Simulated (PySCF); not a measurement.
# One molecule, a ladder of functionals, a line

Molecule: `InChI=1S/C5H7F/c6-4-3-5-1-2-5/h3-5H,1-2H2/b4-3+`.

Cartesian coordinates in Å; atom numbers follow the order of the lines, from 1:
```xyz
13

F     3.0034    1.0268    0.3667
C     1.6980    0.7543    0.3351
C     1.2206   -0.3443   -0.2447
C    -0.2088   -0.7287   -0.3400
C    -1.2841    0.2844   -0.6542
C    -1.2177   -0.3268    0.7060
H     1.1013    1.5267    0.8313
H     1.9539   -1.0188   -0.6969
H    -0.3590   -1.7185   -0.7790
H    -0.9573    1.3214   -0.7739
H    -2.0955   -0.0124   -1.3244
H    -1.9804   -1.0571    0.9890
H    -0.8563    0.2854    1.5372
```

GIAO shieldings (ppm, equivalent atoms averaged) in PySCF 2.14 on the PBE0-D3(BJ)/def2-SVP geometry, basis pcSseg-1, gas phase, non-relativistic:

```tsv
functional	exact exchange (%)	σ(F1)	σ(C5/C6)	σ(C4)
BLYP	0	286.0	157.7	166.2
BP86	0	287.7	162.2	170.6
PBE	0	285.0	162.6	170.9
B3LYP	20	306.7	163.0	172.0
PBE0	25	310.0	168.6	177.5
BHandHLYP	50	332.5	169.7	179.6
HF	100	365.0	179.8	191.0
```

**Question.** Fit each shielding as a line in the percentage of exact exchange.

**Answer.** σ(F1) = 288.1 + 0.80 x (rms 2.8 ppm); σ(C5/C6) = 161.0 + 0.19 x (rms 2.0 ppm); σ(C4) = 169.4 + 0.22 x (rms 1.9 ppm). The functionals also differ in their semilocal parts, which the line can't hold; Hartree–Fock has no correlation at all.

**Question.** What does the line predict for mPW1PW91 (25 %), and what does the run give?

**Answer.** σ(F1): 308.1 predicted, 310.6 computed; σ(C5/C6): 165.8 predicted, 167.7 computed; σ(C4): 174.9 predicted, 176.6 computed ppm.

Timing: 8 timed runs behind this (inputs of 13 atoms) took 5.2 to 18 s of wall time each (median 11 s), on one thread of Arm Neoverse V1. For example: HF/pcSseg-1 NMR shielding, 5.2 s; BHandHLYP/pcSseg-1 NMR shielding, 11 s; mPW1PW91/pcSseg-1 NMR shielding, 11 s; B3LYP/pcSseg-1 NMR shielding, 11 s; BLYP/pcSseg-1 NMR shielding, 17 s; BP86/pcSseg-1 NMR shielding, 18 s. The times give a sense of scale, and aren't a controlled comparison. The hosts were shared with other jobs.
